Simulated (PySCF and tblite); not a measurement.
Results of a calculation; reference values are marked as such.
C3H6O, numbered as in [CH3:1][CH2:2][CH:3]=[O:4].

Free energies: PBE0-D3(BJ)/def2-TZVP (IEF-PCM, chloroform) on PBE0-D3(BJ)/def2-SVP structures plus GFN2-xTB thermal terms, symmetry and mirror images included. Conformers within 3 kcal/mol (GFN2-xTB free energy) were kept, 8 at most. Programs: PySCF with density fitting and tblite.

Rotational constants are equilibrium values for the commonest isotopes; dipoles come from the energy level named and are polarised by its solvent model.

Torsions listed: C1–C2–C3–O4. Of a mirror pair one member is shown.

| conformer | shape | symmetry | weight % |
| --- | --- | --- | --- |
| 1 | -1° | Cs | 78.8 |
| 2 | 137° | C1 (pair) | 21.2 |

Sets of constants, in random order:

```tsv
set	A (MHz)	B (MHz)	C (MHz)	abs μa (D)	abs μb (D)	abs μc (D)
P	28153	4249	4057	3.29	0.22	1.09
Q	16795	5914	4623	2.04	2.63	0.01
```

(1) Match each set to its conformer.

## Answers

(1) P is conformer 2, Q is conformer 1.

Timing: the run behind this (10 atoms in its input) took 37 s on one thread of Arm Neoverse V2. The host was shared with other jobs.
